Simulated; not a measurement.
The input, for the program:

```yaml
crystal:
  periodic: [false, false, false]
  atoms:
    - {symbol: Si, position_ang: [0.000000, 0.000000, 0.000000]}
    - {symbol: B, position_ang: [0.000000, 0.000000, 1.919159]}
basis:
  gaussian: {orbitals: cc-pVDZ}
magnetization: {spin_polarized: true, initial_magnetization: 1}
correlation: {method: ccsdt, electrons: outside_noble_gas}
scf: {lower_state_search: off}
```

```sh
$ dft run in.yaml --threads 1 --pin off --events-out ev --progress --plain --max-ram 2393MiB
```

Output:

```
these checks for a lower state are left out or cut short: stability, starts, cluster_reference, orbital_swaps, neighbouring_geometries, increment
576 factors; integrals over basis functions are off by at most 1.0e-7 eV
mean field evaluation 1: about -8526.9759 eV, gradient 4.6e0 eV
mean field evaluation 2: about -8527.0670 eV, gradient 4.6e0 eV
mean field evaluation 4: about -8527.3990 eV, gradient 1.3e0 eV
mean field evaluation 8: about -8527.4739 eV, gradient 2.6e-1 eV
mean field evaluation 16: about -8528.2034 eV, gradient 9.5e-1 eV
mean field -8528.23425963 eV, -313.4068283967 hartree, gradient 2.6e-6 eV, S^2 1.960717; 0 other end points of the search recorded, 0 dependent functions left out
6 core orbitals not correlated: weight in the atoms' cores, before any rotation towards them, 1.000 or more for the frozen orbitals, at most 0.000 for the correlated occupied ones
reference -8528.23425963 eV, -313.4068283967 hartree; 4, 3 occupied and 22, 23 virtual orbitals, 576 factors
second order -2.80323886 eV of doubles, -0.00000000 eV of singles
cycle   1  -3.29374382 eV  change   -4.9e-1 eV  update   1.1e-1
cycle   2  -3.74798863 eV  change   -4.5e-1 eV  update   7.3e-2
cycle   3  -4.07896914 eV  change   -3.3e-1 eV  update   6.2e-2
cycle   4  -4.29060759 eV  change   -2.1e-1 eV  update   4.5e-2
cycle   5  -4.45131541 eV  change   -1.6e-1 eV  update   3.1e-2
...
cycle  27  -4.71424382 eV  change   -1.4e-5 eV  update   6.8e-6
cycle  28  -4.71424786 eV  change   -4.0e-6 eV  update   5.4e-6
cycle  29  -4.71423571 eV  change    1.2e-5 eV  update   4.0e-6
cycle  30  -4.71422660 eV  change    9.1e-6 eV  update   2.8e-6
cycle  31  -4.71422074 eV  change    5.9e-6 eV  update   2.1e-6
cycle  32  -4.71421949 eV  change    1.2e-6 eV  update   1.7e-6
cycle  33  -4.71422132 eV  change   -1.8e-6 eV  update   1.2e-6
cycle  34  -4.71422338 eV  change   -2.1e-6 eV  update   8.9e-7
cycle  35  -4.71422510 eV  change   -1.7e-6 eV  update   5.7e-7
cycle  36  -4.71422549 eV  change   -3.9e-7 eV  update   2.9e-7
Total energy: -8532.94848512 eV, -313.5800729879 hartree
Checks for a lower state left out: stability, starts, cluster_reference, orbital_swaps, neighbouring_geometries, increment
```

Ran on 1 thread of Intel Xeon Platinum 8175M, shared host: 2.6 s wall, 0.16 GiB peak host memory.
